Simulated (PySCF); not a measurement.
# 1-chloro-2-butyne: runs on many settings, part 2 of 2

PySCF 2.14.0. Atoms count from 0. The steps go on from the part before.

## 5. Spin-spin couplings: PBE0/def2-SVPD

What the job is given:

```
{"job": {"kind": "j", "xc": "PBE0", "basis": "def2-SVPD", "scf": {"guess": "random", "max_cycle": 71}}, "charge": 0, "multiplicity": 1}
C     -2.062759     0.187304    -0.171712
C     -0.628859     0.018838    -0.213742
C      0.557108    -0.153681    -0.265651
C      1.988420    -0.299592    -0.285889
Cl     2.771064     1.024359     0.663183
H     -2.549253    -0.783103    -0.077187
H     -2.333423     0.804085     0.684649
H     -2.410173     0.672321    -1.083345
H      2.296955    -1.238612     0.175899
H      2.379803    -0.227264    -1.301574
```

Level: PBE0/def2-SVPD indirect spin-spin coupling, non-relativistic, gas phase.

What it wrote:

```text
start from random orthonormal orbitals
final grid: 83440 points
cycle   1  E = -535.5742939570  dE = -3.784e+02  |g| = 7.275e+00  |ddm| = 1.830e+04
cycle   2  E = -303.6821436223  dE =  2.319e+02  |g| = 1.739e+01  |ddm| = 3.101e+02
cycle   3  E = -557.6974744795  dE = -2.540e+02  |g| = 9.240e+00  |ddm| = 3.894e+02
cycle   4  E = -596.5388677019  dE = -3.884e+01  |g| = 4.005e+00  |ddm| = 6.682e+01
cycle   5  E = -601.8582925363  dE = -5.319e+00  |g| = 4.600e+00  |ddm| = 6.425e+01
cycle   6  E = -614.2396205634  dE = -1.238e+01  |g| = 1.565e+00  |ddm| = 2.675e+01
cycle   7  E = -613.4034166792  dE =  8.362e-01  |g| = 2.037e+00  |ddm| = 5.773e+00
cycle   8  E = -614.0789539763  dE = -6.755e-01  |g| = 1.537e+00  |ddm| = 1.654e+00
cycle   9  E = -614.3130693393  dE = -2.341e-01  |g| = 1.348e+00  |ddm| = 1.031e+00
cycle  10  E = -614.8693467056  dE = -5.563e-01  |g| = 5.610e-01  |ddm| = 2.771e+00
cycle  11  E = -614.9548114774  dE = -8.546e-02  |g| = 2.970e-01  |ddm| = 1.625e+00
cycle  12  E = -614.9740793650  dE = -1.927e-02  |g| = 1.727e-01  |ddm| = 6.569e-01
cycle  13  E = -614.9810131324  dE = -6.934e-03  |g| = 2.209e-02  |ddm| = 3.778e-01
cycle  14  E = -614.9811543685  dE = -1.412e-04  |g| = 5.899e-03  |ddm| = 8.267e-02
cycle  15  E = -614.9811638298  dE = -9.461e-06  |g| = 1.768e-03  |ddm| = 2.380e-02
cycle  16  E = -614.9811647657  dE = -9.359e-07  |g| = 2.428e-04  |ddm| = 6.893e-03
cycle  17  E = -614.9811647828  dE = -1.709e-08  |g| = 1.136e-04  |ddm| = 7.318e-04
cycle  18  E = -614.9811647865  dE = -3.722e-09  |g| = 1.975e-05  |ddm| = 2.958e-04
cycle  19  E = -614.9811647866  dE = -1.669e-10  |g| = 4.423e-06  |ddm| = 7.363e-05
converged SCF energy = -614.9811647866

Indirect spin-spin couplings (Hz)
  i      j    bonds     total        FC       PSO       DSO        SD
  0 C    1 C    1    153.835   155.276    -1.625     0.184         -
  0 C    2 C    2     18.815    19.136    -0.185    -0.136         -
  0 C    3 C    3      2.788     2.803     0.047    -0.063         -
  0 C    5 H    1    165.405   163.785     1.033     0.588         -
  0 C    6 H    1    164.972   163.353     1.030     0.589         -
  0 C    7 H    1    165.942   164.331     1.025     0.587         -
  0 C    8 H    4     -2.241    -2.180     0.168    -0.230         -
  0 C    9 H    4     -2.234    -2.172     0.169    -0.230         -
  1 C    2 C    1    397.869   392.115     5.601     0.154         -
  1 C    3 C    2     21.893    22.176    -0.166    -0.116         -
  1 C    5 H    2    -20.047   -19.854    -0.013    -0.180         -
  1 C    6 H    2    -19.943   -19.752    -0.022    -0.168         -
  1 C    7 H    2    -19.809   -19.591    -0.037    -0.181         -
  1 C    8 H    3      8.724     8.466     0.646    -0.388         -
  1 C    9 H    3      8.687     8.430     0.646    -0.388         -
  2 C    3 C    1    176.452   177.983    -1.779     0.248         -
  2 C    5 H    3      9.344     9.195     0.535    -0.386         -
  2 C    6 H    3      9.773     9.600     0.571    -0.399         -
  2 C    7 H    3      9.437     9.277     0.554    -0.393         -
  2 C    8 H    2    -16.647   -16.457    -0.109    -0.081         -
  2 C    9 H    2    -16.650   -16.461    -0.108    -0.081         -
  3 C    5 H    4     -2.500    -2.447     0.147    -0.199         -
  3 C    6 H    4     -1.651    -1.580     0.137    -0.208         -
  3 C    7 H    4     -2.869    -2.818     0.152    -0.203         -
  3 C    8 H    1    193.955   192.893     0.164     0.899         -
  3 C    9 H    1    194.375   193.312     0.164     0.899         -
  5 H    6 H    2    -16.318   -15.762     2.341    -2.897         -
  5 H    7 H    2    -15.662   -15.101     2.349    -2.910         -
  5 H    8 H    5      3.716     3.834     0.384    -0.503         -
  5 H    9 H    5      0.712     0.918     0.624    -0.830         -
  6 H    7 H    2    -15.935   -15.377     2.345    -2.903         -
  6 H    8 H    5      0.412     0.633     0.609    -0.830         -
  6 H    9 H    5      2.197     2.471     0.739    -1.013         -
  7 H    8 H    5      3.010     3.270     0.746    -1.005         -
  7 H    9 H    5      4.349     4.472     0.384    -0.507         -
  8 H    9 H    2    -14.377   -14.129     2.074    -2.322         -
```

It took 15 s on 1 thread of Arm Neoverse V1, shared host; peak memory 0.73 GiB.

Despite a poor start guess, the SCF converged in 19 cycles.

This basis has no tight s functions, so the Fermi-contact terms are rough.

Beyond four bonds or across contacts, the largest of 1 Hz or more: H7–H9 4.3 Hz, H5–H8 3.7 Hz, H7–H8 3.0 Hz, H6–H9 2.2 Hz.

Couplings of 1 Hz or more over one to four bonds, nine at most for each number, with means over like pairs (isotopes 13C, 1H):

```
 pair  bonds  J (Hz)  Fermi contact (Hz)
C1–C2      1   397.9               392.1
C3–H8      1   194.2               193.1
C2–C3      1   176.5               178.0
C0–H5      1   165.4               163.8
C0–C1      1   153.8               155.3
C1–C3      2    21.9                22.2
C1–H5      2   -19.9               -19.7
C0–C2      2    18.8                19.1
C2–H8      2   -16.6               -16.5
H5–H6      2   -16.0               -15.4
H8–H9      2   -14.4               -14.1
C2–H5      3     9.5                 9.4
C1–H8      3     8.7                 8.4
C0–C3      3     2.8                 2.8
C3–H5      4    -2.3                -2.3
C0–H8      4    -2.2                -2.2
```

The spin-dipole term was not solved, so all couplings lack that part.

The response was solved for the nuclei of C, H alone, so couplings that need other nuclei can be missing.

Quadrupole couplings from the field gradients of the same density:

```
atom  isotope  eQq/h (MHz)     η
 Cl4     35Cl        -69.7  0.00
```

Joined with the shifts from before (PBE/pcSseg-1, unscaled), the couplings predict the line list below for 400 MHz. Couplings to quadrupolar nuclei are left out.

¹H NMR δ 4.39 (q, J = 2.4 Hz, 2H), 2.10 (t, J = 2.4 Hz, 3H). The letters are first-order; like nuclei with unlike couplings give more lines.

## 6. TDDFT and polarisability: HF/cc-pVTZ

Same as in step 5 but for these lines:

```diff
@@ -1,2 +1,2 @@
-{"job": {"kind": "j", "xc": "PBE0", "basis": "def2-SVPD", "scf": {"guess": "random", "max_cycle": 71}}, "charge": 0, "multiplicity": 1}
+{"job": {"kind": "uv", "xc": "HF", "basis": "cc-pVTZ", "nstates": 3, "ntriplets": 5, "tda": false}, "charge": 0, "multiplicity": 1}
 C     -2.062759     0.187304    -0.171712
```

With the program's defaults for keys left out, this is: TDDFT HF/cc-pVTZ, vertical, gas phase, core orbitals frozen in the response.

What it wrote:

```text
final grid: 83440 points
cycle   1  E = -613.8122177507  dE =  9.886e-01  |g| = 4.927e-01  |ddm| = 5.576e+00
cycle   2  E = -613.8793808260  dE = -6.716e-02  |g| = 2.506e-01  |ddm| = 1.556e+00
cycle   3  E = -613.8940080791  dE = -1.463e-02  |g| = 6.284e-02  |ddm| = 4.513e-01
cycle   4  E = -613.8953301477  dE = -1.322e-03  |g| = 2.990e-02  |ddm| = 2.555e-01
cycle   5  E = -613.8955700196  dE = -2.399e-04  |g| = 5.443e-03  |ddm| = 6.094e-02
cycle   6  E = -613.8955876538  dE = -1.763e-05  |g| = 1.617e-03  |ddm| = 3.965e-02
cycle   7  E = -613.8955898541  dE = -2.200e-06  |g| = 6.336e-04  |ddm| = 1.321e-02
cycle   8  E = -613.8955902357  dE = -3.816e-07  |g| = 2.289e-04  |ddm| = 4.624e-03
cycle   9  E = -613.8955903084  dE = -7.269e-08  |g| = 1.019e-04  |ddm| = 1.098e-03
cycle  10  E = -613.8955903268  dE = -1.835e-08  |g| = 4.032e-05  |ddm| = 5.112e-04
cycle  11  E = -613.8955903297  dE = -2.945e-09  |g| = 9.844e-06  |ddm| = 2.380e-04
cycle  12  E = -613.8955903298  dE = -1.257e-10  |g| = 2.273e-06  |ddm| = 5.954e-05
converged SCF energy = -613.8955903298

Static polarisability (au): isotropic 55.236, principal 38.267 47.827 79.612

Singlet excitations
state   eV       nm        f      main configurations
  1   6.0132    206.2   0.00022   H-1->L+2 0.30, H-1->L 0.20, H-1->L+1 0.19
  2   6.5859    188.3   0.02140   H-1->L+3 0.22, H->L+2 0.20, H->L 0.15
  3   6.7593    183.4   0.00076   H->L+3 0.49, H->L+6 0.30

Triplet excitations (Tamm-Dancoff, eV): 4.7479 5.6033 5.6801 6.5591 6.9563
```

Run time: 7.7 s. Hardware: 1 thread of Arm Neoverse V1, shared host; peak memory 0.83 GiB.

Frontier orbitals and where they lie:

```
orbital      eV                       atoms
 HOMO−3  -12.10            Cl4 85 %, C3 8 %
 HOMO−2  -11.98            Cl4 86 %, C3 6 %
 HOMO−1  -10.34    C2 39 %, C1 39 %, C3 6 %
   HOMO  -10.32  C2 40 %, C1 37 %, Cl4 10 %
   LUMO    3.66  H8 16 %, H9 15 %, Cl4 14 %
 LUMO+1    3.94   H6 27 %, H7 18 %, H5 14 %
 LUMO+2    4.22   H9 26 %, H8 26 %, C3 12 %
```

With each of the 3 states as a Gaussian band of 0.4 eV half-width at 1/e, the curve within the window shown has maxima at 189 nm (ε 890) L/(mol cm). Beyond the last state computed it falls off for lack of states. The curve at chosen wavelengths:

```csv
nm,ε (L/mol/cm)
176,231
178,351
180,491
182,634
184,761
187,878
189,892
191,853
193,772
195,664
197,544
199,426
201,320
204,195
206,135
208,91
210,60
212,40
214,26
216,17
218,11
221,6
223,4
225,3
227,2
229,1
```

Ground-state properties from the same run:

```
           property  computed
  dipole moment (D)      2.36
polarisability (Å³)      8.19
 HOMO–LUMO gap (eV)     13.99
      −ε(HOMO) (eV)     10.32
```

## 7. Side by side: NMR shifts

Isotropic shieldings (ppm), means over like atoms, with basis size and wall time:

```
                           run     C1     C2     C3     C0     H8     H5  Cl4  functions  time
                  PBE/pcSseg-1   90.8  101.7  142.0  177.3  27.25  29.54  765        117  13 s
revPBE/cc-pVDZ in acetonitrile  109.3  122.1  155.3  190.4  27.25  29.70  824         99   8 s
```

## 8. Outcome

The summary covers parts 1 to 2.

| quantity | value |
| --- | --- |
| ¹³C shifts against TMS (PBE/pcSseg-1) | 91.9, 80.9, 40.7, 5.3 ppm |
| ¹H shifts against TMS (PBE/pcSseg-1, means over atoms taken as alike) | 4.39, 2.10 ppm |
| shieldings of Cl (PBE/pcSseg-1) | Cl4 765.3 ppm |
| potential on the surface of density 0.002 e/bohr³, 1st and 99th percentile | -0.90 V and 1.03 V |
| largest coupling of the table (PBE0/def2-SVPD) | ¹J(C,C) C1–C2, 397.9 Hz |
| lowest singlet (HF/cc-pVTZ) | 6.01 eV (206 nm), f = 0.000 |
| brightest single state of those computed | state 2, 6.59 eV, f = 0.021 |
| lowest triplet | 4.75 eV |
| range of the shielding of Cl4 | 765 to 824 ppm |
| property runs in this session | 5, of which 1 failed and 0 gave unsound results |

Single values in the summary come from the first sound run of each kind (HF/cc-pVTZ; PBE/pcSseg-1; PBE0/def2-SVPD), which need not be the best level. H8, H9 (mean) (hydrogen on a propargylic sp3 CH2 bonded to Cl) lies farthest downfield among hydrogen, at 4.39 ppm; its carbon carries Cl, which withdraws density. At PBE/pcSseg-1: The largest span, 596 ppm, is at Cl4, where the paramagnetic term is -381 ppm. At PBE/pcSseg-1, counted by nearest atom on the grid, the HOMO lies on C1, C2 about 35 % each; Cl4 8 %, the LUMO on Cl4 33 %; C1, C3 about 20 % each. In the run at PBE0/def2-SVPD, the largest coupling of the table is C1–C2, 397.9 Hz, of which the Fermi-contact term gives 392.1 Hz. The first singlet state (HOMO−1→LUMO+2 0.30, HOMO−1→LUMO 0.20) lies at 6.01 eV and is dark; of the 3 states computed, the strongest absorption comes from state 2 at 6.59 eV. The lowest triplet lies 1.27 eV below the lowest singlet (triplets in Tamm-Dancoff, singlets in full TDDFT). The basis of HF/cc-pVTZ has no diffuse functions, so Rydberg states are missing and the high states are unreliable. Across the 2 runs the shielding of Cl4 moves most, between 765 (PBE/pcSseg-1) and 824 ppm (revPBE/cc-pVDZ in acetonitrile). Couplings from bases without tight functions are rough.
